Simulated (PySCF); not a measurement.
# One shape, several levels: C6H10 (SMILES C1CC2CC2C1)

We compute a comparison of 6 runs (HF/STO-3G, B2PLYP/6-31G*, B3LYP/6-31G*, CAM-B3LYP/6-31G*, wB97X/6-31G*, SCS-MP2/6-31G*) of C6H10. Input form: a Python script.

The results are computed with PySCF 2.14.0.

2 further runs of the same task are left out: 2 set aside as unsound or not needed.

### 1 The molecule

C6H10 has 16 atoms, charge 0, and is taken as a singlet. As SMILES, `C1CC2CC2C1`. Geometry: relaxed at GFN2-xTB. 

Some bond lengths: C1–C2 1.535 Å, C2–C3 1.513 Å, C3–C4 1.500 Å, C3–C5 1.499 Å, C4–C5 1.500 Å, C1–C6 1.536 Å, C5–C6 1.513 Å, C1–H7 1.089 Å, C1–H8 1.090 Å, C2–H9 1.091 Å, C2–H10 1.092 Å, C3–H11 1.081 Å, C4–H12 1.078 Å, C4–H13 1.080 Å, C5–H14 1.081 Å, C6–H15 1.092 Å. Some angles: C1–C2–C3 104.8°, C2–C1–C6 105.7°, C2–C3–C4 116.9°, C2–C3–C5 108.3°, C4–C3–C5 60.0°, C3–C4–C5 60.0°, C3–C5–C4 60.0°, C3–C5–C6 108.3°, C4–C5–C6 116.9°, C1–C6–C5 104.8°.

### 2 A single-point energy at HF/STO-3G (run 1)

start.xyz

```xyz
16
C6H10
C     -0.893750     0.950390     0.450550
C      0.381990     0.549510     1.204790
C      1.027350    -0.509790     0.337910
C      0.140960    -1.612300    -0.160790
C      0.426010    -0.425720    -1.032930
C     -0.600140     0.686470    -1.033460
H     -1.160450     1.990850     0.631160
H     -1.730740     0.335070     0.780070
H      0.160650     0.189150     2.210540
H      1.059020     1.401900     1.292350
H      2.077830    -0.710570     0.492750
H     -0.843220    -1.728490     0.263750
H      0.609960    -2.549130    -0.423570
H      1.016150    -0.561670    -1.927930
H     -0.167300     1.573040    -1.501810
H     -1.504340     0.421270    -1.583370
```

input.py

```python
# Bicyclo[3.1.0]hexane
from pyscf import gto, scf

mol = gto.M(
    atom='start.xyz',
    charge=0,
    basis='sto-3g',
    verbose=3,
    max_memory=1860,
    spin=0,
)

hf = scf.RHF(mol)
hf.conv_tol = 1e-10
hf.kernel()
if not hf.converged:
    hf = hf.newton().run(hf.mo_coeff, hf.mo_occ)

e_tot = hf.e_tot
print('E(%s) = %.9f' % ('HF', e_tot))
```

The run is started by

```
$ OMP_NUM_THREADS=1 python input.py
```

Log:

```text
converged SCF energy = -230.259548370069
E(HF) = -230.259548370
```

It took 0.7 s on 1 thread of AMD EPYC 9R45 (Zen 5), shared host; peak memory 0.1 GiB.

### 3 A single-point energy at B2PLYP/6-31G(d) (spherical functions) (run 2)

input.py

```python
from pyscf import gto, dft, mp

system = gto.M(
    atom='''
C     -1.688943     1.795977     0.851416
C      0.721856     1.038423     2.276723
C      1.941410    -0.963363     0.638557
C      0.266376    -3.046805    -0.303849
C      0.805042    -0.804494    -1.951955
C     -1.134100     1.297240    -1.952956
H     -2.192933     3.762161     1.192720
H     -3.270625     0.633191     1.474119
H      0.303585     0.357442     4.177315
H      2.001258     2.649207     2.442188
H      3.926530    -1.342783     0.931163
H     -1.593455    -3.266373     0.498415
H      1.152657    -4.817158    -0.800431
H      1.920245    -1.061402    -3.643260
H     -0.316151     2.972615    -2.838010
H     -2.842791     0.796085    -2.992136
''',
    basis='6-31g*',
    max_memory=1860,
    charge=0,
    spin=0,
    unit='bohr',
    verbose=3,
)

mf = dft.RKS(system, xc='0.53*HF + 0.47*B88, 0.73*LYP')
mf.conv_tol = 1e-10
mf.grids.level = 5
mf.kernel()
if not mf.converged:
    mf = mf.newton().run(mf.mo_coeff, mf.mo_occ)

pt = mp.MP2(mf, frozen=6).run()
energy = mf.e_tot + 0.27 * pt.e_corr
print('PT2 part  %.8f' % (0.27 * pt.e_corr))
print('E = %.10f Eh' % energy)
```

The run is started by

```
$ OMP_NUM_THREADS=1 python input.py
```

Log:

```text
converged SCF energy = -234.071308482208
E(RMP2) = -235.01275865175  E_corr = -0.94145016954164
E(SCS-RMP2) = -234.997786343732  E_corr = -0.926477861523895
PT2 part  -0.25419155
E = -234.3255000280 Eh
```

Wall time 19 s (1 thread of AMD EPYC 9R45 (Zen 5), shared host); peak memory 0.55 GiB.

Runs 3 to 5 aren't shown in full; the table further down has their settings and results.

### 4 The energy at SCS-MP2/6-31G(d) (spherical functions) (run 6)

calc.py

```python
# Bicyclo[3.1.0]hexane
from pyscf import gto, scf, mp

mol = gto.M(
    atom='''
C     -1.688943     1.795977     0.851416
C      0.721856     1.038423     2.276723
C      1.941410    -0.963363     0.638557
C      0.266376    -3.046805    -0.303849
C      0.805042    -0.804494    -1.951955
C     -1.134100     1.297240    -1.952956
H     -2.192933     3.762161     1.192720
H     -3.270625     0.633191     1.474119
H      0.303585     0.357442     4.177315
H      2.001258     2.649207     2.442188
H      3.926530    -1.342783     0.931163
H     -1.593455    -3.266373     0.498415
H      1.152657    -4.817158    -0.800431
H      1.920245    -1.061402    -3.643260
H     -0.316151     2.972615    -2.838010
H     -2.842791     0.796085    -2.992136
''',
    basis='6-31g*',
    verbose=3,
    spin=0,
    max_memory=1860,
    charge=0,
    unit='bohr',
)

hf = scf.RHF(mol)
hf.conv_tol = 1e-10
hf.kernel()
if not hf.converged:
    hf = hf.newton().run(hf.mo_coeff, hf.mo_occ)

pt = mp.MP2(hf, frozen=6).run()
energy = hf.e_tot + 1.2 * pt.e_corr_os + pt.e_corr_ss / 3
print('E(%s) = %.9f' % ('SCS-MP2', energy))
```

The run is started by

```
$ OMP_NUM_THREADS=1 python calc.py
```

Log:

```text
converged SCF energy = -232.999566159497
E(RMP2) = -233.7725790123  E_corr = -0.773012852802532
E(SCS-RMP2) = -233.760607431372  E_corr = -0.761041271874343
E(SCS-MP2) = -233.760607431
```

Wall time 2.9 s (1 thread of AMD EPYC 9R45 (Zen 5), shared host); peak memory 0.3 GiB.

### 5 Overview of the runs

| run | level | frozen core orbitals | integration grid | energy (Eh) | dipole moment (D) of the reference | HOMO energy (eV) | LUMO energy (eV) | wall time |
| --- | --- | --- | --- | --- | --- | --- | --- | --- |
| 1 | HF/STO-3G | – | – | -230.259548 | 0.15 | -9.51 | 13.18 | 0.7 s |
| 2 | B2PLYP/6-31G* (spherical functions) | 6 | 5 | -234.325500 | 0.17 | -8.54 | 4.08 | 19 s |
| 3 | B3LYP/6-31G* (spherical functions) | – | 5 | -234.625537 | 0.17 | -7.14 | 2.53 | 22 s |
| 4 | CAM-B3LYP/6-31G* (spherical functions) | – | 5 | -234.480997 | 0.17 | -8.75 | 3.90 | 44 s |
| 5 | wB97X/6-31G* (spherical functions) | – | 5 | -234.574114 | 0.18 | -9.80 | 5.08 | 44 s |
| 6 | SCS-MP2/6-31G* (spherical functions) | 6 | – | -233.760607 | 0.17 | -10.49 | 6.34 | 2.9 s |

### 6 Outcome

```
                                          quantity          value
                               run 6: total energy  -233.76061 Eh
       run 6: dipole moment (Hartree–Fock density)         0.17 D
        run 6: HOMO energy (Hartree–Fock orbitals)      -10.49 eV
        run 6: LUMO energy (Hartree–Fock orbitals)        6.34 eV
      run 6: HOMO–LUMO gap (Hartree–Fock orbitals)       16.83 eV
run 6: correlation energy (6 core orbitals frozen)     -761.0 mEh
```

In words: Over runs 1, 2, 3, 4, 5 the dipole moment (its size) runs from 0.15 D (HF/STO-3G) to 0.18 D (wB97X/6-31G*). The two ends differ in method and basis. Over runs 1, 2, 3, 4, 5 the HOMO–LUMO gap runs from 9.67 eV (B3LYP/6-31G*) to 22.69 eV (HF/STO-3G). Totals of different functionals can't be ranked against each other. In run 1 the basis is minimal, so the values are rough. All runs together took 2.2 min, the longest 44 s.
